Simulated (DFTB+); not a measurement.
# C3H9PS (trimethylphosphine sulfide): DFTB2, part 2 of 2

DFTB+ 25.1. Earlier steps stand in the parts before.

## 3. The distorted shape at the same level

The input, mol.xyz:

```xyz
14

C     -1.508114     0.713235    -0.007459
P      0.256166     0.721735    -0.522549
C      1.178896     0.598825     1.061961
C      0.496956    -0.924615    -1.303389
S      0.764006     2.224715    -1.637949
H     -1.706154     1.630355     0.545421
H     -1.740324    -0.151675     0.609321
H     -2.125354     0.708475    -0.904819
H      1.022806     1.521065     1.619631
H      2.239716     0.507005     0.832911
H      0.751030    -0.509470     1.828410
H      0.198926    -1.730285    -0.636879
H      1.548946    -1.026585    -1.566239
H     -0.093934    -0.957965    -2.217679
```

The input, dftb_in.hsd:

```
Geometry = xyzFormat {
  <<< "mol.xyz"
}

Hamiltonian = DFTB {
  SCC = Yes
  SlaterKosterFiles = Type2FileNames {
    Prefix = "slakos/"
    Separator = ""
    Suffix = ".spl"
    LowerCaseTypeName = Yes
  }
  MaxAngularMomentum = {
    C = "p"
    P = "d"
    S = "d"
    H = "s"
  }
  SCCTolerance = 1e-08
  MaxSCCIterations = 300
  Filling = Fermi {
    Temperature [Kelvin] = 300
  }
  SpinPolarisation = Colinear {
    UnpairedElectrons = 0
  }
  SpinConstants = {
    ShellResolvedSpin = No
    C = -0.023
    P = -0.015
    S = -0.016
    H = -0.072
  }
}

Analysis = {
  PrintForces = Yes
}

Options = {
  WriteResultsTag = Yes
}

InputVersion = 25.1
```

Run with:

```sh
dftb+ > output.log
```

Log:

```text
|  DFTB+ development version (commit: a23bfb2)

Reading input file 'dftb_in.hsd'
Parser version: 14

--------------------------------------------------------------------------------
Reading SK-files:
./slakos/cc.spl
./slakos/cp.spl
./slakos/cs.spl
./slakos/ch.spl
./slakos/pp.spl
./slakos/ps.spl
./slakos/ph.spl
./slakos/ss.spl
./slakos/sh.spl
./slakos/hh.spl
Done.

Processed input in HSD format written to 'dftb_pin.hsd'

Starting initialization...
--------------------------------------------------------------------------------
OpenMP threads:              1
Chosen random seed:          1465075178
Current stacksize:           unlimited
Mode:                        Static calculation
Self consistent charges:     Yes
SCC-tolerance:                 0.100000E-07
Max. scc iterations:                    300
Shell resolved Hubbard:      No
Spin polarisation:           Yes
Nr. of up electrons:            16.000000
Nr. of down electrons:          16.000000
Periodic boundaries:         No
Electronic solver:           Relatively robust
Mixer:                       Broyden mixer
Mixing parameter:                  0.200000
Nr. of chrg. vec. in memory:            300
Max. SCC-cycles:                        300
Electronic temperature:              0.950045E-03 H      0.258520E-01 eV
Initial charges:             Set automatically (system chrg:   0.000E+00)
Included shells:             C:  s, p
                             P:  s, p, d
                             S:  s, p, d
                             H:  s
Spin coupling constants:     C   1(s)-1(s):  -0.230000E-01
                             C   1(s)-2(p):  -0.230000E-01
                             C   2(p)-1(s):  -0.230000E-01
                             C   2(p)-2(p):  -0.230000E-01
                             P   1(s)-1(s):  -0.150000E-01
                             P   1(s)-2(p):  -0.150000E-01
                             P   1(s)-3(d):  -0.150000E-01
                             P   2(p)-1(s):  -0.150000E-01
                             P   2(p)-2(p):  -0.150000E-01
                             P   2(p)-3(d):  -0.150000E-01
                             P   3(d)-1(s):  -0.150000E-01
                             P   3(d)-2(p):  -0.150000E-01
                             P   3(d)-3(d):  -0.150000E-01
                             S   1(s)-1(s):  -0.160000E-01
                             S   1(s)-2(p):  -0.160000E-01
                             S   1(s)-3(d):  -0.160000E-01
                             S   2(p)-1(s):  -0.160000E-01
                             S   2(p)-2(p):  -0.160000E-01
                             S   2(p)-3(d):  -0.160000E-01
                             S   3(d)-1(s):  -0.160000E-01
                             S   3(d)-2(p):  -0.160000E-01
                             S   3(d)-3(d):  -0.160000E-01
                             H   1(s)-1(s):  -0.720000E-01
Extra options:
                             Mulliken analysis
                             Force calculation
Force type                   original

--------------------------------------------------------------------------------

***  Geometry step: 0

 iSCC Total electronic   Diff electronic      SCC error
    1   -0.12913477E+02    0.00000000E+00    0.49944994E+00
    2   -0.12774832E+02   -0.12913477E+02    0.61314051E+00
    3   -0.12933450E+02    0.13864520E+00    0.15112597E+00
    4   -0.12942732E+02   -0.15861808E+00    0.25633678E-01
    5   -0.12942289E+02   -0.92816414E-02    0.41982268E-01
    6   -0.12943014E+02    0.44288317E-03    0.53580373E-02
    7   -0.12943023E+02   -0.72525500E-03    0.20247317E-02
    8   -0.12943022E+02   -0.85334303E-05    0.22028931E-02
    9   -0.12943023E+02    0.58388802E-06    0.47616113E-03
   10   -0.12943023E+02   -0.14390794E-05    0.45572405E-04
   11   -0.12943023E+02   -0.70915739E-07    0.40296986E-05
   12   -0.12943023E+02   -0.76227913E-09    0.97592879E-06
   13   -0.12943023E+02   -0.75388584E-11    0.43004047E-06
   14   -0.12943023E+02   -0.27533531E-12    0.54806509E-06
   15   -0.12943023E+02    0.26645353E-13    0.15197679E-07
   16   -0.12943023E+02   -0.92370556E-13    0.45594382E-08

Total Energy:                      -12.7628112545 H         -347.2938 eV
Extrapolated to 0K:                -12.7628112545 H         -347.2938 eV
Total Mermin free energy:          -12.7628112545 H         -347.2938 eV
Force related energy:              -12.7628112545 H         -347.2938 eV

--------------------------------------------------------------------------------
--------------------------------------------------------------------------------
SCC                                    +       0.02 ( 86.5%)       0.03 ( 93.9%)
--------------------------------------------------------------------------------
Missing                                +       0.00 ( 13.5%)       0.00 (  6.1%)
Total                                  =       0.02 (100.0%)       0.03 (100.0%)
--------------------------------------------------------------------------------
```

detailed.out:

```text
Fermi distribution function

Calculation with static geometry

********************************************************************************
 iSCC Total electronic   Diff electronic      SCC error
   16   -0.12943023E+02   -0.92370556E-13    0.45594382E-08
********************************************************************************

 Total charge:    -0.00000000

 Atomic gross charges (e)
 Atom           Charge
    1      -0.26004598
    2       0.31335481
    3      -0.22120643
    4      -0.26009183
    5      -0.29694500
    6       0.08788958
    7       0.08050874
    8       0.08798144
    9       0.09252107
   10       0.09237893
   11       0.02722863
   12       0.08053288
   13       0.08789766
   14       0.08799550

Nr. of electrons (up):     16.00000000
Atom populations (up)
 Atom       Population
    1       2.13002299
    2       2.34332259
    3       2.11060321
    4       2.13004591
    5       3.14847250
    6       0.45605521
    7       0.45974563
    8       0.45600928
    9       0.45373947
   10       0.45381053
   11       0.48638568
   12       0.45973356
   13       0.45605117
   14       0.45600225

l-shell populations (up)
 Atom Sh.   l       Population
    1   1   0       0.64951104
    1   2   1       1.48051195
    2   1   0       0.68773395
    2   2   1       1.29421656
    2   3   2       0.36137209
    3   1   0       0.66863251
    3   2   1       1.44197070
    4   1   0       0.64950771
    4   2   1       1.48053820
    5   1   0       0.91999242
    5   2   1       2.22811400
    5   3   2       0.00036608
    6   1   0       0.45605521
    7   1   0       0.45974563
    8   1   0       0.45600928
    9   1   0       0.45373947
   10   1   0       0.45381053
   11   1   0       0.48638568
   12   1   0       0.45973356
   13   1   0       0.45605117
   14   1   0       0.45600225

Orbital populations (up)
 Atom Sh.   l   m       Population  Label
    1   1   0   0       0.64951104  s
    1   2   1  -1       0.49062320  p_y
    1   2   1   0       0.49125551  p_z
    1   2   1   1       0.49863324  p_x
    2   1   0   0       0.68773395  s
    2   2   1  -1       0.43202143  p_y
    2   2   1   0       0.42980864  p_z
    2   2   1   1       0.43238649  p_x
    2   3   2  -2       0.06690685  d_xy
    2   3   2  -1       0.05185492  d_yz
    2   3   2   0       0.09634090  d_z2
    2   3   2   1       0.06291613  d_xz
    2   3   2   2       0.08335328  d_x2-y2
    3   1   0   0       0.66863251  s
    3   2   1  -1       0.46798785  p_y
    3   2   1   0       0.48128208  p_z
    3   2   1   1       0.49270077  p_x
    4   1   0   0       0.64950771  s
    4   2   1  -1       0.49225775  p_y
    4   2   1   0       0.49509233  p_z
    4   2   1   1       0.49318812  p_x
    5   1   0   0       0.91999242  s
    5   2   1  -1       0.67159116  p_y
    5   2   1   0       0.73951101  p_z
    5   2   1   1       0.81701182  p_x
    5   3   2  -2      -0.00023940  d_xy
    5   3   2  -1      -0.00106494  d_yz
    5   3   2   0       0.00052849  d_z2
    5   3   2   1       0.00048445  d_xz
    5   3   2   2       0.00065749  d_x2-y2
    6   1   0   0       0.45605521  s
    7   1   0   0       0.45974563  s
    8   1   0   0       0.45600928  s
    9   1   0   0       0.45373947  s
   10   1   0   0       0.45381053  s
   11   1   0   0       0.48638568  s
   12   1   0   0       0.45973356  s
   13   1   0   0       0.45605117  s
   14   1   0   0       0.45600225  s

Nr. of electrons (down):     16.00000000
Atom populations (down)
 Atom       Population
    1       2.13002299
    2       2.34332259
    3       2.11060321
    4       2.13004591
    5       3.14847250
    6       0.45605521
    7       0.45974563
    8       0.45600928
    9       0.45373947
   10       0.45381053
   11       0.48638568
   12       0.45973356
   13       0.45605117
   14       0.45600225

l-shell populations (down)
 Atom Sh.   l       Population
    1   1   0       0.64951104
    1   2   1       1.48051195
    2   1   0       0.68773395
    2   2   1       1.29421656
    2   3   2       0.36137209
    3   1   0       0.66863251
    3   2   1       1.44197070
    4   1   0       0.64950771
    4   2   1       1.48053820
    5   1   0       0.91999242
    5   2   1       2.22811400
    5   3   2       0.00036608
    6   1   0       0.45605521
    7   1   0       0.45974563
    8   1   0       0.45600928
    9   1   0       0.45373947
   10   1   0       0.45381053
   11   1   0       0.48638568
   12   1   0       0.45973356
   13   1   0       0.45605117
   14   1   0       0.45600225

Orbital populations (down)
 Atom Sh.   l   m       Population  Label
    1   1   0   0       0.64951104  s
    1   2   1  -1       0.49062320  p_y
    1   2   1   0       0.49125551  p_z
    1   2   1   1       0.49863324  p_x
    2   1   0   0       0.68773395  s
    2   2   1  -1       0.43202143  p_y
    2   2   1   0       0.42980864  p_z
    2   2   1   1       0.43238649  p_x
    2   3   2  -2       0.06690685  d_xy
    2   3   2  -1       0.05185492  d_yz
    2   3   2   0       0.09634090  d_z2
    2   3   2   1       0.06291613  d_xz
    2   3   2   2       0.08335328  d_x2-y2
    3   1   0   0       0.66863251  s
    3   2   1  -1       0.46798785  p_y
    3   2   1   0       0.48128208  p_z
    3   2   1   1       0.49270077  p_x
    4   1   0   0       0.64950771  s
    4   2   1  -1       0.49225775  p_y
    4   2   1   0       0.49509233  p_z
    4   2   1   1       0.49318812  p_x
    5   1   0   0       0.91999242  s
    5   2   1  -1       0.67159116  p_y
    5   2   1   0       0.73951101  p_z
    5   2   1   1       0.81701182  p_x
    5   3   2  -2      -0.00023940  d_xy
    5   3   2  -1      -0.00106494  d_yz
    5   3   2   0       0.00052849  d_z2
    5   3   2   1       0.00048445  d_xz
    5   3   2   2       0.00065749  d_x2-y2
    6   1   0   0       0.45605521  s
    7   1   0   0       0.45974563  s
    8   1   0   0       0.45600928  s
    9   1   0   0       0.45373947  s
   10   1   0   0       0.45381053  s
   11   1   0   0       0.48638568  s
   12   1   0   0       0.45973356  s
   13   1   0   0       0.45605117  s
   14   1   0   0       0.45600225  s

Spin  up
Fermi level:                        -0.1318382755 H           -3.5875 eV
Band energy:                        -6.3381011961 H         -172.4685 eV
TS:                                  0.0000000000 H            0.0000 eV
Band free energy (E-TS):            -6.3381011961 H         -172.4685 eV
Extrapolated E(0K):                 -6.3381011961 H         -172.4685 eV
Input / Output electrons (up):     16.0000000000     16.0000000000

Spin  down
Fermi level:                        -0.1318382755 H           -3.5875 eV
Band energy:                        -6.3381011961 H         -172.4685 eV
TS:                                  0.0000000000 H            0.0000 eV
Band free energy (E-TS):            -6.3381011961 H         -172.4685 eV
Extrapolated E(0K):                 -6.3381011961 H         -172.4685 eV
Input / Output electrons (down):     16.0000000000     16.0000000000

Energy H0:                         -12.9548906946 H         -352.5205 eV
Energy SCC:                          0.0118672482 H            0.3229 eV
Energy SPIN:                         0.0000000000 H            0.0000 eV
Total Electronic energy:           -12.9430234464 H         -352.1976 eV
Repulsive energy:                    0.1802121919 H            4.9038 eV
Total energy:                      -12.7628112545 H         -347.2938 eV
Extrapolated to 0:                 -12.7628112545 H         -347.2938 eV
Total Mermin free energy:          -12.7628112545 H         -347.2938 eV
Force related energy:              -12.7628112545 H         -347.2938 eV

Non-constrained calculation

SCC converged

Total Forces
    1      0.004654368974      0.002062424603     -0.002843600485
    2     -0.000159620816     -0.002317235913      0.002693334780
    3     -0.030014570377     -0.065970666152      0.038376757231
    4      0.000112928436      0.005904273576      0.000148641904
    5      0.003672319598      0.009741685356     -0.006609811443
    6     -0.005061366747      0.001699181008      0.003236221852
    7     -0.004137177162     -0.002737761959      0.002992243645
    8     -0.006062784531     -0.000718521084     -0.000545874197
    9     -0.000143949740      0.000167517121      0.009482679049
   10      0.005833971404     -0.004850580372      0.005549305996
   11      0.029873163573      0.072586626174     -0.047365516365
   12     -0.000464559333     -0.005820973767      0.000628503044
   13      0.003090836765     -0.004992616502     -0.002027226570
   14     -0.001193560043     -0.004753352090     -0.003715658440

Maximal derivative component:        0.725866E-01 au

Dipole moment:   -0.29408183   -0.86677972    0.63971942 au
Dipole moment:   -0.74748150   -2.20313447    1.62600470 Debye
```

Wall time 0.1 s (1 thread of Intel Xeon Platinum 8488C (Sapphire Rapids), shared host).

## 4. Outcome

What follows sums up all 2 parts.

At DFTB2:

| quantity | value |
| --- | --- |
| first shape: total energy | -12.79652 Eh |
| first shape: dipole moment | 3.10 D |
| first shape: HOMO energy | -5.96 eV |
| first shape: LUMO energy | -0.79 eV |
| first shape: HOMO–LUMO gap | 5.16 eV |
| first shape: largest force on an atom | 0.597 eV/Å |
| distorted shape: total energy | -12.76281 Eh |
| distorted shape: dipole moment | 2.84 D |
| distorted shape: HOMO energy | -6.00 eV |
| distorted shape: LUMO energy | -1.17 eV |
| distorted shape: HOMO–LUMO gap | 4.83 eV |
| distorted shape: largest force on an atom | 4.714 eV/Å |
| energy change with the C3–H11 bond stretched from 1.088 to 1.414 Å | 0.917 eV |

**Reading.** With the C3–H11 bond stretched from 1.088 to 1.414 Å the energy rises by 0.92 eV (21.2 kcal/mol). The first shape isn't relaxed at this level, so the change isn't measured from a minimum. The largest force (first shape) is 0.60 eV/Å: the shape isn't a stationary point for this species at this level. The dipole (first shape) comes from point charges on the atoms alone, without atomic dipoles, so it is partial. The dipole (distorted shape) comes from point charges on the atoms alone, without atomic dipoles, so it is partial. Mulliken charges (distorted shape) run from -0.30 on S5 to +0.31 on P2.
